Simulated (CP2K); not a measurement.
# CH5AlO (SMILES [CH3][AlH][OH]) at GFN1-xTB

Aim: the energy change on altering one bond length of CH5AlO at GFN1-xTB, from 2 runs. 

The calculation is run with CP2K 2026.2.

1 further run of the same task is left out (set aside as unsound or not needed).

**1. The system as given**

CH5AlO: 8 atoms, total charge 0, spin state singlet. As SMILES, `[CH3][AlH][OH]`. Geometry: relaxed at PBE0-D4/def2-TZVP. This is one conformer, not always the lowest.

Bond lengths: C1–Al2 1.941 Å, Al2–O3 1.701 Å, C1–H4 1.095 Å, C1–H5 1.092 Å, C1–H6 1.095 Å, Al2–H7 1.589 Å, O3–H8 0.956 Å. Angles: C1–Al2–O3 117.6°, C1–Al2–H7 124.2°, O3–Al2–H7 118.3°, Al2–C1–H4 111.0°, Al2–C1–H5 111.9°, Al2–C1–H6 111.2°, Al2–O3–H8 122.5°, H4–C1–H5 107.9°, H4–C1–H6 106.4°, H5–C1–H6 108.2°.

**2. The energy at GFN1-xTB**

The input, molecule.inp:

```
&GLOBAL
  PROJECT molecule
  RUN_TYPE ENERGY
  PRINT_LEVEL MEDIUM
&END GLOBAL

&FORCE_EVAL
  METHOD Quickstep
  &DFT
    &QS
      METHOD XTB
      EPS_DEFAULT 1.0E-10
      &XTB
        GFN_TYPE 1
        CHECK_ATOMIC_CHARGES F
      &END XTB
    &END QS
    &POISSON
      PERIODIC NONE
      POISSON_SOLVER ANALYTIC
    &END POISSON
    &SCF
      SCF_GUESS ATOMIC
      EPS_SCF 1.0E-07
      MAX_SCF 80
      ADDED_MOS 8
      &DIAGONALIZATION
        ALGORITHM STANDARD
      &END DIAGONALIZATION
      &MIXING
        METHOD BROYDEN_MIXING
        ALPHA 0.4
        NBUFFER 8
      &END MIXING
      &SMEAR ON
        METHOD FERMI_DIRAC
        ELECTRONIC_TEMPERATURE [K] 300
      &END SMEAR
    &END SCF
    &PRINT
      &MOMENTS
        PERIODIC F
        REFERENCE COM
        MAX_MOMENT 1
      &END MOMENTS
      &MO ON
        ENERGIES T
        OCCUPATION_NUMBERS T
        NDIGITS 6
        &EACH
          QS_SCF 0
        &END EACH
        ADD_LAST NUMERIC
      &END MO
      &HIRSHFELD OFF
      &END HIRSHFELD
    &END PRINT
  &END DFT
  &SUBSYS
    ! box in angstrom
    &CELL
      ABC 13.2 14.3 12.2
      PERIODIC NONE
    &END CELL
    &COORD
      SCALED T
      C    0.43253030   0.58388112   0.51359016
      Al   0.53537879   0.48762937   0.49973770
      O    0.53271970   0.39796503   0.59127049
      H    0.46683333   0.65187413   0.53163934
      H    0.37847727   0.56802098   0.57877049
      H    0.39027273   0.59246853   0.43704098
      H    0.62152273   0.48760839   0.40872951
      H    0.58094697   0.34812587   0.58985246
    &END COORD
  &END SUBSYS
&END FORCE_EVAL
```

Started as:

```
OMP_NUM_THREADS=1 cp2k.psmp -i molecule.inp > molecule.out 2>&1
```

Standard output:

```text
CP2K| version string:                                       CP2K version 2026.2
[...]
 GLOBAL| Method name                                                        CP2K
[...]
 GLOBAL| Run type                                                         ENERGY
[...]
                             - Atoms:                                          8
[...]
                             - Spherical basis functions:                     27
[...]
 Number of electrons:                                                         18
[...]
     1 NoMix/Diag. 0.40E+00    0.0     0.76534825       -10.7302553930 -1.07E+01
[...]
    43 Broy./Diag. 0.40E+00    0.0     0.00000006       -10.8397451466 -3.13E-07
  *** SCF run converged in    43 steps ***
[...]
  Fermi energy:                                                -0.24304388918367
[...]
 TB_DIPOLE| Moment [Debye]          0.44674446       0.28033207      -0.66489464
 TB_DIPOLE| Derivative [a.u.]       0.00000000       0.00000000       0.00000000
[...]
 ENERGY| Total FORCE_EVAL ( QS ) energy [hartree]            -10.839745146568644
[...]
```

Wall time 0.28 s (1 thread of Arm Neoverse V2, shared host).

**3. The distorted shape**

The input, calc.inp:

```
&GLOBAL
   PROJECT_NAME calc
   RUN_TYPE ENERGY
   PRINT_LEVEL MEDIUM
&END GLOBAL

&FORCE_EVAL
   METHOD QS
   &DFT
      # Quickstep
      &QS
         METHOD XTB
         EPS_DEFAULT 1.0E-10
         &XTB
            GFN_TYPE 1
            CHECK_ATOMIC_CHARGES F
         &END XTB
      &END QS
      &POISSON
         PERIODIC NONE
         POISSON_SOLVER ANALYTIC
      &END POISSON
      # SCF settings
      &SCF
         SCF_GUESS ATOMIC
         EPS_SCF 1.0E-07
         MAX_SCF 80
         ADDED_MOS 8
         &DIAGONALIZATION
            ALGORITHM STANDARD
         &END DIAGONALIZATION
         &MIXING
            METHOD BROYDEN_MIXING
            ALPHA 0.4
            NBUFFER 8
         &END MIXING
         &SMEAR ON
            METHOD FERMI_DIRAC
            ELECTRONIC_TEMPERATURE [K] 300
         &END SMEAR
      &END SCF
      # extra output
      &PRINT
         &MOMENTS
            PERIODIC F
            REFERENCE COM
            MAX_MOMENT 1
         &END MOMENTS
         &MO ON
            ENERGIES T
            OCCUPATION_NUMBERS T
            NDIGITS 6
            &EACH
               QS_SCF 0
            &END EACH
            ADD_LAST NUMERIC
         &END MO
         &HIRSHFELD OFF
         &END HIRSHFELD
      &END PRINT
   &END DFT
   # structure
   &SUBSYS
      &CELL
         ABC 13.2 14.5 12.2
         PERIODIC NONE
      &END CELL
      &COORD
         SCALED T
         C    0.43253030   0.57769424   0.51359016
         Al   0.53537879   0.48277010   0.49973770
         O    0.53271970   0.39434252   0.59127049
         H    0.47197955   0.65480921   0.53434713
         H    0.37847727   0.56205286   0.57877049
         H    0.39027273   0.58616321   0.43704098
         H    0.62152273   0.48274941   0.40872951
         H    0.58094697   0.34519079   0.58985246
      &END COORD
   &END SUBSYS
&END FORCE_EVAL
```

Started as:

```
OMP_NUM_THREADS=1 cp2k.psmp -i calc.inp -o calc.out
```

Standard output:

```text
CP2K| version string:                                       CP2K version 2026.2
[...]
 GLOBAL| Method name                                                        CP2K
[...]
 GLOBAL| Run type                                                         ENERGY
[...]
                             - Atoms:                                          8
[...]
                             - Spherical basis functions:                     27
[...]
 Number of electrons:                                                         18
[...]
     1 NoMix/Diag. 0.40E+00    0.0     0.76554130       -10.7203731018 -1.07E+01
[...]
    57 Broy./Diag. 0.40E+00    0.0     0.00000009       -10.8289208490  4.00E-07
  *** SCF run converged in    57 steps ***
[...]
  Fermi energy:                                                -0.24389322336101
[...]
 TB_DIPOLE| Moment [Debye]          0.40328084       0.25969117      -0.67572904
 TB_DIPOLE| Derivative [a.u.]       0.00000000       0.00000000       0.00000000
[...]
 ENERGY| Total FORCE_EVAL ( QS ) energy [hartree]            -10.828920849031045
[...]
```

Wall time 0.3 s (1 thread of Arm Neoverse V2, shared host).

**4. Outcome**

At GFN1-xTB:

```
                                                         quantity         value
                                        first shape: total energy  -10.83975 Eh
           first shape: dipole moment (from atomic charges alone)        0.85 D
                                         first shape: HOMO energy     -11.46 eV
                                         first shape: LUMO energy      -5.72 eV
                                       first shape: HOMO–LUMO gap       5.74 eV
                                   first shape: dispersion energy  -4.13 kJ/mol
                                    distorted shape: total energy  -10.82892 Eh
       distorted shape: dipole moment (from atomic charges alone)        0.83 D
                                     distorted shape: HOMO energy     -11.49 eV
                                     distorted shape: LUMO energy      -5.74 eV
                                   distorted shape: HOMO–LUMO gap       5.74 eV
                               distorted shape: dispersion energy  -4.13 kJ/mol
energy change with the C1–H4 bond stretched from 1.095 to 1.259 Å      0.295 eV
```

With the C1–H4 bond stretched from 1.095 to 1.259 Å the energy rises by 0.29 eV (28.4 kJ/mol). The first shape isn't relaxed at this level, so the change isn't measured from a minimum. The dipole (first shape) comes from point charges on the atoms alone, without atomic dipoles, so it is partial. The dipole (distorted shape) comes from point charges on the atoms alone, without atomic dipoles, so it is partial.
